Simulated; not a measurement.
Chalcopyrite AgGaSe₂ was calculated with rVV10 (PAW).

Numerical settings: plane-wave cutoff 520 eV, 8×8×8 k mesh, Fermi–Dirac smearing 0.01 eV, no spin polarisation, scalar-relativistic PAW data made under PBE.

Shape and atoms are relaxed at each volume.

Pressure at four volumes; x = ln(V/26.006 Å³). One pressure is withheld.

| V (Å³/atom) | x | P (GPa) |
|---|---|---|
| 24.966 | -0.0408 | ? |
| 25.486 | -0.0202 | 1.10 |
| 26.006 | 0.0000 | 0.01 |
| 27.046 | 0.0392 | -1.84 |

Task: Pass a parabola P(x) through the three rows shown, estimate the bulk modulus and its pressure derivative near zero pressure, and predict the withheld pressure.

Result: Slopes between the rows: (0.01 − (1.10))/(0.0000 − (-0.0202)) = -53.96 and (-1.84 − (0.01))/(0.0392 − (0.0000)) = -47.19 GPa. Their difference over the span 0.0594 is c = 6.77/0.0594 = 114.0 GPa, so P(x) = 1.10 + (-53.96)(x − (-0.0202)) + 114.0 (x − (-0.0202))(x − (0.0000)). At the middle row B = −dP/dx = −[-53.96 + 114.0 × 0.0202] = 51.7 GPa, and B′ = dB/dP = 2c/B = 4.4. At x = -0.0408 the parabola gives 2.31 GPa; the run gives 2.32 GPa. The Birch–Murnaghan fit to the energies at all volumes has B0 = 51.5 GPa and B′ = 4.7.

Note: the gap of the solid is closed in this run; this level leaves the solid without a gap, although one is measured; the bulk modulus comes from volumes at which shape and atoms were relaxed.
